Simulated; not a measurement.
# BH3O2: molecular dynamics

The plan is to follow the molecule's vibrations and see whether its bonds hold. The start is relaxed first. Runs: 250 steps of 0.5 fs at constant energy, with velocities drawn for 100 K; 250 steps of 0.25 fs under a Nosé-Hoover thermostat at 700 K. SMILES of the start: OBO.

Program: an electronic-structure code. Level of theory: RKS B3LYP-D4/def2-SVP. These are calculated values, not measurements.

### Step 1. The starting structure

Bond lengths: B1–H2 1.190 Å, B1–O3 1.410 Å, O3–H4 1.010 Å, B1–O5 1.410 Å, O5–H6 1.010 Å. Angles: H2–B1–O3 120.0°, H2–B1–O5 120.0°, O3–B1–O5 120.0°, B1–O3–H4 109.5°, B1–O5–H6 109.5°.

Structure file:

```xyz
6

B     0.0000    0.0000    0.0000
H     0.0000    0.0000    1.1900
O     1.2211    0.0000   -0.7050
H     1.5209   -0.9519   -0.8599
O    -1.2211    0.0000   -0.7050
H    -1.7308   -0.8467   -0.4965
```

### Step 2. Preparing the start

input.yaml

```yaml
crystal:
  periodic: [false, false, false]
  atoms:
    - { symbol: B, position_ang: [0.0, 0.0, 0.0] }
    - { symbol: H, position_ang: [0.0, 0.0, 1.19] }
    - { symbol: O, position_ang: [1.2211, 0.0, -0.705] }
    - { symbol: H, position_ang: [1.5209, -0.9519, -0.8599] }
    - { symbol: O, position_ang: [-1.2211, 0.0, -0.705] }
    - { symbol: H, position_ang: [-1.7308, -0.8467, -0.4965] }
basis:
  gaussian: { orbitals: def2-SVP }
hamiltonian:
  xc: b3lyp
  dispersion: d4
relax:
  f_tol: 0.02
  max_steps: 40
output:
  orbitals: {}
```

Launch:

```bash
$ dft run input.yaml --threads 1 --pin off --max-ram 2048MiB --backend cpu --events-out ev --progress --plain --runs-dir out
```

What it wrote, shortened:

```text
Warning: RAYON_NUM_THREADS=1 ignored (pool sized by the plan → 1); use --threads N
[...]
Functional definition: B3LYP
[...]
607 factors; integrals over basis functions are off by at most 4.8e-4 eV
[...]
mean field -4817.33324390 eV, -177.0337314075 hartree, gradient 9.9e-6 eV, S^2 0.000000; 0 other end points of the search recorded, 0 dependent functions left out
[...]
reference -4817.33342884 eV, -177.0337382040 hartree; 12, 12 occupied and 45, 45 virtual orbitals, 607 factors
relax step   1: F+E_penalty+E_count = -4817.42109793 eV  Δ(F+E_penalty+E_count) = +0.000e0 eV  max|allowed force component| = 1.913e0 eV/Å  Δτ_max = 0.0000 Å  (23 SCF iters, accepted)
[...]
relax step   3: F+E_penalty+E_count = -4817.81039899 eV  Δ(F+E_penalty+E_count) = -1.358e-1 eV  max|allowed force component| = 3.044e0 eV/Å  Δτ_max = 0.1953 Å  (29 SCF iters, accepted)
[...]
relax step   5: F+E_penalty+E_count = -4818.45724100 eV  Δ(F+E_penalty+E_count) = -2.402e-1 eV  max|allowed force component| = 7.068e-1 eV/Å  Δτ_max = 0.2000 Å  (28 SCF iters, accepted)
[...]
relax step   7: F+E_penalty+E_count = -4818.54615602 eV  Δ(F+E_penalty+E_count) = -2.946e-2 eV  max|allowed force component| = 1.051e-1 eV/Å  Δτ_max = 0.0720 Å  (27 SCF iters, accepted)
[...]
relax step   8: F+E_penalty+E_count = -4818.54779884 eV  Δ(F+E_penalty+E_count) = -1.643e-3 eV  max|allowed force component| = 3.420e-2 eV/Å  Δτ_max = 0.0207 Å  (23 SCF iters, accepted)
[...]
relax step   9: F+E_penalty+E_count = -4818.54796471 eV  Δ(F+E_penalty+E_count) = -1.659e-4 eV  max|allowed force component| = 7.736e-3 eV/Å  Δτ_max = 0.0053 Å  (22 SCF iters, accepted)
607 factors; integrals over basis functions are off by at most 4.4e-4 eV
[...]
mean field -4818.45957080 eV, -177.0751231578 hartree, gradient 1.0e-5 eV, S^2 0.000000; 1 other end points of the search recorded, 0 dependent functions left out
[...]
reference -4818.45975154 eV, -177.0751297997 hartree; 12, 12 occupied and 45, 45 virtual orbitals, 607 factors
Total energy: -4818.54814545 eV, -177.0783782161 hartree
Atom 0 at     0.040107    -0.187829     0.061051 Å, force     0.007736     0.003303     0.002819 eV/Å
Atom 1 at    -0.162758     0.174613     1.196268 Å, force    -0.003094    -0.001066    -0.002375 eV/Å
Atom 2 at     1.325162    -0.246953    -0.361953 Å, force     0.000992    -0.002345    -0.000711 eV/Å
Atom 3 at     1.394673    -0.547134    -1.279654 Å, force    -0.000711     0.001775     0.000682 eV/Å
Atom 4 at    -0.965252    -0.532789    -0.792902 Å, force    -0.004210    -0.002305    -0.000372 eV/Å
Atom 5 at    -1.841832    -0.458508    -0.399210 Å, force    -0.000713     0.000638    -0.000043 eV/Å
Dipole moment:    -0.302015    -0.065502    -0.138481 e Å
```

It took 9.1 s on 1 thread of AMD EPYC 7R43 (Zen 3), shared host; peak memory 0.12 GiB.

Relaxation path:

| step | energy from step 1 (eV) | largest force component (eV/Å) |
| --- | --- | --- |
| 1 | 0.0000 | 1.9128 |
| 2 | -0.2535 | 2.5046 |
| 3 | -0.3893 | 3.0437 |
| 4 | -0.7959 | 1.2799 |
| 5 | -1.0361 | 0.7068 |
| 6 | -1.0956 | 0.7953 |
| 7 | -1.1251 | 0.1051 |
| 8 | -1.1267 | 0.0342 |
| 9 | -1.1269 | 0.0077 |

Step 1 is the start.

After: Bond lengths: B1–H2 1.209 Å, B1–O3 1.354 Å, O3–H4 0.968 Å, B1–O5 1.363 Å, O5–H6 0.964 Å. Angles: H2–B1–O3 117.8°, H2–B1–O5 122.7°, O3–B1–O5 119.5°, B1–O3–H4 112.2°, B1–O5–H6 113.3°.

### Step 3. Run 1

250 steps of 0.5 fs at constant energy, with velocities drawn for 100 K, from the relaxed start.

input.yaml

```yaml
crystal:
  periodic: [false, false, false]
  atoms:
    - { symbol: B, position_ang: [0.040107, -0.187829, 0.061051] }
    - { symbol: H, position_ang: [-0.162758, 0.174613, 1.196268] }
    - { symbol: O, position_ang: [1.325162, -0.246953, -0.361953] }
    - { symbol: H, position_ang: [1.394673, -0.547134, -1.279654] }
    - { symbol: O, position_ang: [-0.965252, -0.532789, -0.792902] }
    - { symbol: H, position_ang: [-1.841832, -0.458508, -0.39921] }
basis:
  gaussian: { orbitals: def2-SVP }
hamiltonian:
  xc: b3lyp
  dispersion: d4
md:
  timestep: 0.5
  n_steps: 250
  ensemble: nve
  temperature: 100.0
  initial_velocities: maxwell_boltzmann
  seed: 792822
```

Launch:

```bash
$ dft run input.yaml --threads 1 --pin off --max-ram 2048MiB --backend cpu --events-out ev --progress --plain --runs-dir out
```

What it wrote, shortened:

```text
Warning: RAYON_NUM_THREADS=1 ignored (pool sized by the plan → 1); use --threads N
[...]
[... 1 set-up line as earlier in the session ...]
[...]
609 factors; integrals over basis functions are off by at most 3.7e-4 eV
[...]
mean field -4818.45957490 eV, -177.0751233084 hartree, gradient 4.0e-5 eV, S^2 0.000000; 0 other end points of the search recorded, 0 dependent functions left out
[...]
reference -4818.45975536 eV, -177.0751299401 hartree; 12, 12 occupied and 45, 45 virtual orbitals, 609 factors
md step     0: t =     0.00 fs  T =   100.0 K  F+E_penalty+E_count = -4818.54796881 eV  E_kin = 0.051704 eV  conserved = -4818.49626481 eV  (21 SCF iters)
[...]
md step    18: t =     9.00 fs  T =    37.2 K  F+E_penalty+E_count = -4818.51534572 eV  E_kin = 0.019242 eV  conserved = -4818.49610409 eV  (23 SCF iters)
[...]
md step    36: t =    18.00 fs  T =    37.3 K  F+E_penalty+E_count = -4818.51533938 eV  E_kin = 0.019263 eV  conserved = -4818.49607599 eV  (22 SCF iters)
[...]
md step    54: t =    27.00 fs  T =    55.7 K  F+E_penalty+E_count = -4818.52483468 eV  E_kin = 0.028802 eV  conserved = -4818.49603277 eV  (25 SCF iters)
[...]
md step    72: t =    36.00 fs  T =    43.5 K  F+E_penalty+E_count = -4818.51843523 eV  E_kin = 0.022483 eV  conserved = -4818.49595222 eV  (22 SCF iters)
md step    73: t =    36.50 fs  T =    42.1 K  F+E_penalty+E_count = -4818.51772319 eV  E_kin = 0.021780 eV  conserved = -4818.49594323 eV  (22 SCF iters)
md step    74: t =    37.00 fs  T =    44.3 K  F+E_penalty+E_count = -4818.51887354 eV  E_kin = 0.022890 eV  conserved = -4818.49598379 eV  (22 SCF iters)
```

### Step 4. The output, continued: dynamics from the start

The log, continued, shortened:

```text
md step    75: t =    37.50 fs  T =    48.7 K  F+E_penalty+E_count = -4818.52124824 eV  E_kin = 0.025189 eV  conserved = -4818.49605957 eV  (22 SCF iters)
[...]
md step    99: t =    49.50 fs  T =    29.9 K  F+E_penalty+E_count = -4818.51135856 eV  E_kin = 0.015438 eV  conserved = -4818.49592067 eV  (23 SCF iters)
[...]
md step   123: t =    61.50 fs  T =    22.9 K  F+E_penalty+E_count = -4818.50778753 eV  E_kin = 0.011862 eV  conserved = -4818.49592573 eV  (22 SCF iters)
[...]
md step   147: t =    73.50 fs  T =    37.3 K  F+E_penalty+E_count = -4818.51535764 eV  E_kin = 0.019290 eV  conserved = -4818.49606800 eV  (25 SCF iters)
[...]
md step   170: t =    85.00 fs  T =    41.0 K  F+E_penalty+E_count = -4818.51733949 eV  E_kin = 0.021224 eV  conserved = -4818.49611570 eV  (25 SCF iters)
md step   171: t =    85.50 fs  T =    41.2 K  F+E_penalty+E_count = -4818.51742352 eV  E_kin = 0.021293 eV  conserved = -4818.49613082 eV  (25 SCF iters)
```

### Step 5. The log goes on: dynamics from the start

Output, continued, shortened:

```text
md step   172: t =    86.00 fs  T =    39.4 K  F+E_penalty+E_count = -4818.51646440 eV  E_kin = 0.020369 eV  conserved = -4818.49609539 eV  (25 SCF iters)
[...]
md step   191: t =    95.50 fs  T =    45.7 K  F+E_penalty+E_count = -4818.51969612 eV  E_kin = 0.023652 eV  conserved = -4818.49604368 eV  (22 SCF iters)
[...]
md step   210: t =   105.00 fs  T =    49.9 K  F+E_penalty+E_count = -4818.52173666 eV  E_kin = 0.025808 eV  conserved = -4818.49592908 eV  (22 SCF iters)
[...]
md step   229: t =   114.50 fs  T =    33.2 K  F+E_penalty+E_count = -4818.51324467 eV  E_kin = 0.017182 eV  conserved = -4818.49606271 eV  (21 SCF iters)
[...]
md step   248: t =   124.00 fs  T =    63.2 K  F+E_penalty+E_count = -4818.52881876 eV  E_kin = 0.032663 eV  conserved = -4818.49615569 eV  (24 SCF iters)
md step   249: t =   124.50 fs  T =    59.2 K  F+E_penalty+E_count = -4818.52674240 eV  E_kin = 0.030603 eV  conserved = -4818.49613896 eV  (24 SCF iters)
[...]
md step   250: t =   125.00 fs  T =    53.1 K  F+E_penalty+E_count = -4818.52354577 eV  E_kin = 0.027469 eV  conserved = -4818.49607718 eV  (23 SCF iters)
Total energy: -4818.52372506 eV, -177.0774807831 hartree
Atom 0 at     0.045587    -0.178880     0.058069 Å, force    -0.481854    -0.220103    -0.036514 eV/Å
Atom 1 at    -0.141434     0.168276     1.174724 Å, force    -0.182106     0.185701     0.568853 eV/Å
Atom 2 at     1.312974    -0.253047    -0.358230 Å, force     0.729196     0.058048    -0.492907 eV/Å
Atom 3 at     1.349646    -0.511039    -1.292510 Å, force     0.132380    -0.046291     0.062454 eV/Å
Atom 4 at    -0.956462    -0.531340    -0.793010 Å, force     0.202663    -0.041684    -0.253298 eV/Å
Atom 5 at    -1.822960    -0.510509    -0.390202 Å, force    -0.400278     0.064329     0.151413 eV/Å
Dipole moment:    -0.299956    -0.060948    -0.136617 e Å
```

Run time: 3.4 min. Hardware: 1 thread of AMD EPYC 7R43 (Zen 3), shared host; peak memory 0.11 GiB.

### Step 6. Frames and traces

The trajectory, every 18 steps (energies from step 0):

| time (fs) | T (K) | potential energy change (meV/atom) | total energy change (meV/atom) |
| --- | --- | --- | --- |
| 0.0 | 100 | 0.0 | 0.00 |
| 9.0 | 37 | 5.4 | 0.03 |
| 18.0 | 37 | 5.4 | 0.03 |
| 27.0 | 56 | 3.9 | 0.04 |
| 36.0 | 43 | 4.9 | 0.05 |
| 45.0 | 45 | 4.7 | 0.04 |
| 54.0 | 57 | 3.7 | 0.05 |
| 63.0 | 37 | 5.5 | 0.04 |
| 72.0 | 46 | 4.7 | 0.03 |
| 81.0 | 53 | 4.1 | 0.02 |
| 90.0 | 66 | 2.9 | 0.01 |
| 99.0 | 54 | 4.0 | 0.03 |
| 108.0 | 60 | 3.5 | 0.02 |
| 117.0 | 28 | 6.3 | 0.04 |
| 125.0 | 53 | 4.1 | 0.03 |

time (fs), T (K) and a bar:
```
      0.0        100 ##############################
      5.5         35 ###
     11.0         44 #######
     16.5         38 #####
     21.5         50 #########
     27.0         56 ############
     32.5         60 ##############
     38.0         53 ###########
     43.5         53 ###########
     49.0         27 
     54.5         62 ###############
     60.0         38 #####
     65.0         62 ##############
     70.5         54 ###########
     76.0         49 #########
     81.5         53 ###########
     87.0         35 ###
     92.5         43 ######
     98.0         52 ##########
    103.5         70 ##################
    108.5         56 ############
    114.0         29 #
    119.5         47 ########
    125.0         53 ###########
```

Maxima of the velocity power spectrum (cm⁻¹, relative height; resolution about 530 cm⁻¹): 600 (78), 1270 (100), 2600 (34), 3870 (40).

### Step 7. Frames from the trajectory

Extended XYZ, with forces in eV/Å:

```xyz
6
time_fs=15.5 T=36 dE=0.0333
B     0.053   -0.189    0.048   -1.115    0.162    0.690
H    -0.177    0.196    1.193    0.168   -0.166   -0.358
O     1.329   -0.251   -0.355    0.432    0.079   -0.274
H     1.407   -0.445   -1.299    0.046   -0.150   -0.043
O    -0.977   -0.539   -0.787    1.150   -0.033   -0.436
H    -1.846   -0.398   -0.435   -0.681    0.108    0.420
6
time_fs=31.0 T=63 dE=0.0192
B     0.032   -0.187    0.065    0.679   -0.112   -0.192
H    -0.158    0.159    1.222   -0.023   -0.036   -0.338
O     1.330   -0.244   -0.364   -0.409    0.009    0.296
H     1.421   -0.577   -1.269   -0.101    0.054    0.002
O    -0.968   -0.536   -0.797    0.422    0.126    0.173
H    -1.817   -0.421   -0.372   -0.568   -0.040    0.060
6
time_fs=47.0 T=43 dE=0.0298
B     0.033   -0.195    0.062    0.665    0.319    0.127
H    -0.155    0.185    1.173   -0.122    0.084    0.474
O     1.323   -0.243   -0.365   -0.217   -0.205   -0.100
H     1.359   -0.620   -1.258    0.127    0.111    0.012
O    -0.956   -0.521   -0.789   -0.599   -0.441   -0.600
H    -1.850   -0.556   -0.429    0.146    0.133    0.087
6
time_fs=62.5 T=28 dE=0.0374
B     0.051   -0.168    0.072   -0.944   -0.705   -0.867
H    -0.172    0.155    1.200    0.023    0.162    0.266
O     1.317   -0.256   -0.362    0.621    0.255   -0.026
H     1.393   -0.494   -1.297   -0.086   -0.068    0.056
O    -0.964   -0.537   -0.802   -0.245    0.402    1.048
H    -1.834   -0.483   -0.354    0.630   -0.045   -0.478
6
time_fs=78.0 T=61 dE=0.0204
B     0.039   -0.201    0.053    0.133    0.472    0.541
H    -0.172    0.200    1.185    0.078   -0.153   -0.155
O     1.334   -0.244   -0.359   -0.279   -0.086   -0.045
H     1.409   -0.500   -1.290    0.024   -0.058    0.001
O    -0.971   -0.536   -0.785   -0.498   -0.080   -0.354
H    -1.873   -0.384   -0.456    0.542   -0.095    0.011
6
time_fs=94.0 T=50 dE=0.0262
B     0.032   -0.195    0.053    0.800    0.186    0.627
H    -0.138    0.147    1.222   -0.119   -0.053   -0.479
O     1.329   -0.238   -0.360   -0.260   -0.158    0.051
H     1.411   -0.606   -1.251    0.026    0.085   -0.092
O    -0.968   -0.535   -0.794   -0.227    0.057    0.000
H    -1.819   -0.393   -0.367   -0.219   -0.117   -0.107
6
time_fs=109.5 T=51 dE=0.0254
B     0.044   -0.179    0.072   -0.488   -0.210   -0.592
H    -0.194    0.194    1.192    0.159   -0.018    0.107
O     1.325   -0.253   -0.365   -0.019    0.166    0.220
H     1.397   -0.541   -1.286   -0.081   -0.035    0.008
O    -0.967   -0.527   -0.795    1.151   -0.011   -0.153
H    -1.833   -0.575   -0.413   -0.722    0.109    0.411
6
time_fs=125.0 T=53 dE=0.0244
B     0.046   -0.179    0.058   -0.482   -0.220   -0.036
H    -0.141    0.168    1.175   -0.182    0.186    0.569
O     1.313   -0.253   -0.358    0.729    0.058   -0.493
H     1.350   -0.511   -1.292    0.132   -0.046    0.062
O    -0.957   -0.531   -0.793    0.203   -0.042   -0.253
H    -1.823   -0.510   -0.390   -0.400    0.064    0.151
```

Reading of run 1. The temperature starts at 100 K and averages 50 K in the second half, where it ranges from 24 to 76 K; a mean near half the start is what vibrations about a minimum give, since they share energy equally between motion and strain. The total energy strays from its start by at most 0.06 meV/atom, 1.4 % of the mean kinetic energy, which is good for a step of 0.5 fs. The bonds all hold.

(Continued in part 2 of 2.)
